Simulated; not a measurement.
Level of theory: frozen-core CCSD(T)/6-31g // B3LYP-D3(BJ)/def2-TZVP.

Input:
```yaml
crystal:
  periodic: [false, false, false]
  atoms:
    - { symbol: C, position_ang: [-0.005727, 0.000889, 0.235897] }
    - { symbol: O, position_ang: [1.173486, -0.18204, 0.35087] }
    - { symbol: H, position_ang: [-0.721542, -0.835998, 0.117238] }
    - { symbol: H, position_ang: [-0.446214, 1.01715, 0.241819] }
basis:
  gaussian: { orbitals: "6-31g" }
correlation:
  method: ccsd_t
```

Output:

```
WARN dft: RAYON_NUM_THREADS=2 ignored (pool sized by the plan → 2); use --threads N
Functional definition: HF
267 factors; integrals over basis functions are off by at most 2.8e-4 eV
mean field evaluation 1: about -3094.6294 eV, gradient 3.1e1 eV
mean field evaluation 2: about -3094.6360 eV, gradient 3.1e1 eV
mean field evaluation 4: about -3096.8233 eV, gradient 2.1e0 eV
mean field evaluation 8: about -3096.8556 eV, gradient 9.1e-2 eV
mean field evaluation 16: about -3095.5243 eV, gradient 2.8e1 eV
mean field -3096.85559405 eV, -113.8073439573 hartree, gradient 1.6e-6 eV, S^2 0.000000; 0 other end points of the search recorded, 0 dependent functions left out; unrestricted orbitals would lower it
2 core orbitals not correlated
reference -3096.85559405 eV, -113.8073439573 hartree; 6, 6 occupied and 14, 14 virtual orbitals, 267 factors
second order -5.89561938 eV of doubles, -0.00000000 eV of singles
cycle   1  -5.85270150 eV  change    4.3e-2 eV  update   8.0e-2
cycle   2  -6.09634747 eV  change   -2.4e-1 eV  update   2.6e-2
cycle   3  -6.18098325 eV  change   -8.5e-2 eV  update   1.4e-2
cycle   4  -6.17949812 eV  change    1.5e-3 eV  update   2.9e-3
cycle   5  -6.18108587 eV  change   -1.6e-3 eV  update   1.0e-3
cycle   6  -6.18116946 eV  change   -8.4e-5 eV  update   2.7e-4
cycle   7  -6.18096021 eV  change    2.1e-4 eV  update   8.4e-5
cycle   8  -6.18098516 eV  change   -2.5e-5 eV  update   3.0e-5
cycle   9  -6.18099024 eV  change   -5.1e-6 eV  update   6.7e-6
perturbative correction -0.15768517 eV, -0.0057948233 hartree
Total energy: -3103.19426946 eV, -114.0402859822 hartree
```
